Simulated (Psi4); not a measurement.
# HF/cc-pVTZ (ints tolerance 1e-08, sweep point 4) run of [NO3]− (nitrate)

Aim: the vertical ionisation energy of [NO3]− (nitrate) at HF/cc-pVTZ (ints tolerance 1e-08, sweep point 4), from 2 runs. Input form: a Python script.

The results are computed with Psi4 1.11.

4 further runs of the same task are left out: 4 set aside as unsound or not needed.

### Step 1. Starting point

[NO3]−: 4 atoms, total charge -1, spin state singlet. SMILES: `O=[N+]([O-])[O-]`. The shape is that of a PBE0-D4/def2-TZVPD optimisation.

Bond lengths: O1–N2 1.247 Å, N2–O3 1.247 Å, N2–O4 1.247 Å. Angles: O1–N2–O3 120.0°, O1–N2–O4 120.0°, O3–N2–O4 120.0°.

### Step 2. The energy at HF/cc-pVTZ (ints tolerance 1e-08, sweep point 4)

run.py reads:

```python
import psi4

psi4.set_memory(1600000000)
psi4.set_num_threads(1)
psi4.core.set_output_file('no3.out', False)

geom = psi4.geometry("""
-1 1
O      0.296520     0.524040     1.091530
N      0.000000     0.000000     0.000000
O      0.470440    -1.113360    -0.305120
O     -0.766950     0.589330    -0.786420
symmetry c1
""")

psi4.set_options({
    'basis': 'cc-pVTZ',
    'puream': True,
    'scf_type': 'direct',
    'ints_tolerance': 1e-08,
    'maxiter': 60,
})

e_tot, wfn = psi4.energy('scf', return_wfn=True)
print(f'scf energy: {e_tot:.10f} Eh')
```

On the command line:

```sh
$ python run.py
```

no3.out:

```text
[...]
  Running in c1 symmetry.
[...]
  Nuclear repulsion =  118.372543486432107
[...]
  Multiplicity = 1
[...]
  Nalpha       = 16
  Nbeta        = 16
[...]
    Number of basis functions: 120
[...]
   @DF-RHF iter   1:  -278.80890162367405   -5.98194e-01   6.69912e-03 ADIIS/DIIS
[...]
   @RHF iter  10:  -279.02697814486157   -1.24654e-07   9.95758e-07 DIIS
[...]
    Orbital Energies [Eh]
    ---------------------
    Doubly Occupied:
       1A    -20.337272     2A    -20.337272     3A    -20.337199
       4A    -15.647070     5A     -1.391800     6A     -1.133058
       7A     -1.133057     8A     -0.625614     9A     -0.505565
      10A     -0.501417    11A     -0.501417    12A     -0.281782
      13A     -0.281781    14A     -0.229661    15A     -0.229660
      16A     -0.214208
[...]
  @RHF Final Energy:  -279.02697814486157
   => Energetics <=
    Nuclear Repulsion Energy =            118.3725434864321073
    One-Electron Energy =                -627.4233696941979588
    Two-Electron Energy =                 230.0238480629042783
    Total Energy =                       -279.0269781448615731
[...]
 Multipole Moments:
 ------------------------------------------------------------------------------------
     Multipole            Electronic (a.u.)      Nuclear  (a.u.)        Total (a.u.)
 ------------------------------------------------------------------------------------
 L = 1.  Multiply by 2.5417464519 to convert [e a0] to [Debye]
 Dipole X            :         -0.0000043            0.0000000           -0.0000043
 Dipole Y            :         -0.0000023            0.0000000           -0.0000023
 Dipole Z            :          0.0000049           -0.0000000            0.0000049
 Magnitude           :                                                    0.0000069
[...]
```

On the terminal:

```text
scf energy: -279.0269781449 Eh
```

Wall time 4.2 s (1 thread of Intel Xeon 6975P-C (Granite Rapids), shared host); peak memory 0.23 GiB.

### Step 3. Doublet neutral NO3 at the same level

calc.py reads:

```python
import psi4

psi4.set_memory(1600000000)
psi4.set_num_threads(1)
psi4.core.set_output_file('run.log', False)

m = psi4.geometry("""
0 2
O      0.296520     0.524040     1.091530
N      0.000000     0.000000     0.000000
O      0.470440    -1.113360    -0.305120
O     -0.766950     0.589330    -0.786420
symmetry c1
""")

psi4.set_options({
    'basis': 'cc-pVTZ',
    'reference': 'uhf',
    'puream': True,
    'scf_type': 'direct',
    'ints_tolerance': 1e-08,
    'maxiter': 100,
})

energy_value, wavefunction = psi4.energy('hf', return_wfn=True)
print(f'hf energy: {energy_value:.10f} Eh')
```

On the command line:

```sh
$ python calc.py
```

run.log:

```text
[...]
  Running in c1 symmetry.
[...]
  Nuclear repulsion =  118.372543486432107
[...]
  Multiplicity = 2
[...]
  Nalpha       = 16
  Nbeta        = 15
[...]
    Number of basis functions: 120
[...]
   @DF-UHF iter   1:  -278.67615606178020   -4.65448e-01   5.91177e-03 ADIIS/DIIS
[...]
   @UHF iter  13:  -278.86571151751917   -5.03860e-09   8.19158e-07 DIIS
[...]
   @S^2 Observed:                7.919115049E-01
[...]
    Orbital Energies [Eh]
    ---------------------
    Alpha Occupied:
       1A    -20.720494     2A    -20.720437     3A    -20.720375
       4A    -15.981031     5A     -1.738889     6A     -1.496366
       7A     -1.496330     8A     -0.971551     9A     -0.850838
      10A     -0.850831    11A     -0.830829    12A     -0.657399
      13A     -0.657374    14A     -0.613693    15A     -0.579827
      16A     -0.579781
    Alpha Virtual:
      17A      0.051320    18A      0.301162    19A      0.437274
      20A      0.437283    21A      0.550220    22A      0.575471
      23A      0.587354    24A      0.587354    25A      0.733552
[...]
  @UHF Final Energy:  -278.86571151751917
   => Energetics <=
    Nuclear Repulsion Energy =            118.3725434864321073
    One-Electron Energy =                -616.9278621109087908
    Two-Electron Energy =                 219.6896071069574816
    Total Energy =                       -278.8657115175192303
  UHF NO Occupations:
  HONO-2 :   14  A 1.9907278
  HONO-1 :   15  A 1.9907209
[...]
 Multipole Moments:
 ------------------------------------------------------------------------------------
     Multipole            Electronic (a.u.)      Nuclear  (a.u.)        Total (a.u.)
 ------------------------------------------------------------------------------------
 L = 1.  Multiply by 2.5417464519 to convert [e a0] to [Debye]
 Dipole X            :         -0.0002127            0.0000000           -0.0002127
 Dipole Y            :          0.0001757            0.0000000            0.0001758
 Dipole Z            :         -0.0001917           -0.0000000           -0.0001917
 Magnitude           :                                                    0.0003359
[...]
```

Standard output:

```text
hf energy: -278.8657115175 Eh
```

Wall time 6.3 s (1 thread of Intel Xeon 6975P-C (Granite Rapids), shared host); peak memory 0.23 GiB.

### Step 4. What came out

Level: HF/cc-pVTZ (ints tolerance 1e-08, sweep point 4).

| quantity | value |
| --- | --- |
| singlet [NO3]−: total energy | -279.02698 Eh |
| singlet [NO3]−: HOMO energy | -5.83 eV |
| singlet [NO3]−: LUMO energy | 10.10 eV |
| singlet [NO3]−: HOMO–LUMO gap (to an unbound level, set by the basis) | 15.93 eV |
| doublet neutral NO3: total energy | -278.86571 Eh |
| doublet neutral NO3: dipole moment | 0.00 D |
| doublet neutral NO3: HOMO energy (highest over α and β) | -12.67 eV |
| doublet neutral NO3: LUMO energy (lowest over α and β) | -3.02 eV |
| doublet neutral NO3: ⟨S²⟩ | 0.792 |
| vertical detachment energy (to the doublet neutral) | 4.388 eV |

What this shows: The vertical ionisation energy comes to 4.39 eV (101 kcal/mol). The negative HOMO energy of the first species, 5.83 eV, lies 1.44 eV above that difference.
